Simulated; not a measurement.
Input (CAM-B3LYP/def2-TZVPD):

Input:
```yaml
crystal:
  periodic: [false, false, false]
  atoms:
    - {symbol: O, position_ang: [-0.00243054, 0.00011527, 0.11558805]}
    - {symbol: H, position_ang: [0.00282272, 0.82504889, -0.46332048]}
    - {symbol: H, position_ang: [0.01662162, -0.82597103, -0.46138388]}
basis:
  gaussian:
    orbitals: def2-TZVPD
hamiltonian:
  xc: {name: CAM-B3LYP}
total_charge: 1
magnetization: {spin_polarized: true, initial_magnetization: 1}
output: {forces: true}
```

Output:

```
Functional definition: CAM-B3LYP
integrals: 0.01 GiB planned
286 factors; their error is unknown
integrals: 0.04 GiB planned
136 factors; integrals over basis functions are off by at most 2.7e-5 eV
mean field: 0.13 GiB planned
mean field evaluation 1: about -2060.9920 eV, gradient 4.6e1 eV
mean field evaluation 2: about -2061.4281 eV, gradient 4.3e1 eV
mean field evaluation 4: about -2067.3350 eV, gradient 1.9e-1 eV
mean field evaluation 8: about -2067.3349 eV, gradient 2.4e-2 eV
mean field evaluation 16: about -2067.3349 eV, gradient 4.7e-6 eV
mean field -2067.33493390 eV, -75.9731575308 hartree, gradient 4.7e-6 eV, S^2 0.752827; 0 other end points of the search recorded, 0 dependent functions left out
the calculation of the forces begins
reference -2067.33499230 eV, -75.9731596772 hartree; 5, 4 occupied and 53, 54 virtual orbitals, 286 factors
Total energy: -2067.33499230 eV, -75.9731596772 hartree
Atom 0 at    -0.002431     0.000115     0.115588 Å, force     0.000696    -0.000033    -0.033087 eV/Å
Atom 1 at     0.002823     0.825049    -0.463320 Å, force    -0.000327    -0.002533     0.016546 eV/Å
Atom 2 at     0.016622    -0.825971    -0.461384 Å, force    -0.000369     0.002566     0.016540 eV/Å
Dipole moment:     0.009349    -0.000443    -0.444624 e Å
```
